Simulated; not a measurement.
Input file for the program: R-B2PLYP/def2-TZVPPD on NH3 (SMILES N). Files ending in .json are basis or fitting sets from the Basis Set Exchange.

Input:
```yaml
crystal:
  periodic: [false, false, false]
  atoms:
    - {symbol: N, position_ang: [0.11220842, 0.46940911, 3.01088509]}
    - {symbol: H, position_ang: [0.14533620, -0.24276841, 3.73133076]}
    - {symbol: H, position_ang: [0.74133301, 1.21857114, 3.27592047]}
    - {symbol: H, position_ang: [-0.83225254, 0.83909615, 2.96580820]}
basis:
  gaussian:
    orbitals: def2-TZVPPD.json
hamiltonian:
  xc: {name: B2PLYP}
magnetization: {spin_polarized: false}
correlation: {electrons: outside_noble_gas}
scf: {lower_state_search: off}
```

The head of its log:

```
WARN dft: RAYON_NUM_THREADS=1 ignored (pool sized by the plan → 1); use --threads N
Functional definition: B2PLYP
these checks for a lower state are left out or cut short: stability, starts, cluster_reference, orbital_swaps, neighbouring_geometries, increment
integrals: 0.03 GiB planned
497 factors; integrals over basis functions are off by at most 9.1e-4 eV
mean field: 0.16 GiB planned
mean field evaluation 1: about -1532.7076 eV, gradient 4.5e1 eV
mean field evaluation 2: about -1532.7076 eV, gradient 4.5e1 eV
mean field evaluation 4: about -1536.4059 eV, gradient 1.5e0 eV
mean field evaluation 8: about -1536.4117 eV, gradient 1.7e-2 eV
mean field evaluation 16: about -1536.4117 eV, gradient 3.8e-6 eV
mean field -1536.41166734 eV, -56.4620873574 hartree, gradient 3.8e-6 eV, S^2 0.000000; 0 other end points of the search recorded, 0 dependent functions left out
1 core orbitals not correlated
reference -1536.41177127 eV, -56.4620911768 hartree; 4, 4 occupied and 83, 83 virtual orbitals, 497 factors
```

Problem. What total energy does the run end on?

Solution. -56.5384 hartree.
